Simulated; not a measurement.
Input file for the program: R-revPBE/def2-TZVPPD on CH4O (SMILES CO) with ghost functions. Files ending in .json are basis or fitting sets from the Basis Set Exchange.

Input:
```yaml
crystal:
  periodic: [false, false, false]
  atoms:
    - {symbol: C, position_ang: [0.03100115, -0.71341523, 4.01091366]}
    - {symbol: O, position_ang: [-0.47167479, 0.49099618, 3.45681488]}
    - {symbol: H, position_ang: [-0.11684614, -1.57076571, 3.34352628]}
    - {symbol: H, position_ang: [-0.52282278, -0.89894889, 4.93063914]}
    - {symbol: H, position_ang: [1.09642959, -0.64284776, 4.25962398]}
    - {symbol: H, position_ang: [-0.01587809, 0.65618760, 2.62401762]}
basis:
  gaussian:
    orbitals: def2-TZVPPD.json
    ghost_atoms:
      - {symbol: C, position_ang: [0.68015228, 0.49605873, 0.41921731]}
      - {symbol: O, position_ang: [0.85019996, 0.37850107, -0.68467860]}
hamiltonian:
  xc: {name: revPBE}
scf: {lower_state_search: off}
```

The log:

```
WARN dft: RAYON_NUM_THREADS=1 ignored (pool sized by the plan → 1); use --threads N
Functional definition: revPBE
these checks for a lower state are left out or cut short: stability, starts, cluster_reference, orbital_swaps, neighbouring_geometries, increment
integrals: 0.09 GiB planned
932 factors; their error is unknown
mean field: 0.85 GiB planned
mean field evaluation 1: about -3142.6496 eV, gradient 5.8e1 eV
mean field evaluation 2: about -3122.4340 eV, gradient 1.1e2 eV
mean field evaluation 4: about -3149.3014 eV, gradient 8.1e0 eV
mean field evaluation 8: about -3149.4279 eV, gradient 2.3e-2 eV
mean field evaluation 16: about -3149.4076 eV, gradient 1.2e-5 eV
mean field -3149.40756705 eV, -115.7385933439 hartree, gradient 1.6e-6 eV, S^2 0.000000; 0 other end points of the search recorded, 0 dependent functions left out
reference -3149.40761879 eV, -115.7385952453 hartree; 9, 9 occupied and 213, 213 virtual orbitals, 932 factors
Total energy: -3149.40761879 eV, -115.7385952453 hartree
Checks for a lower state left out: stability, starts, cluster_reference, orbital_swaps, neighbouring_geometries, increment
```

The calculation finished and met its thresholds.

Cost: around 1.4 core-seconds (rough).
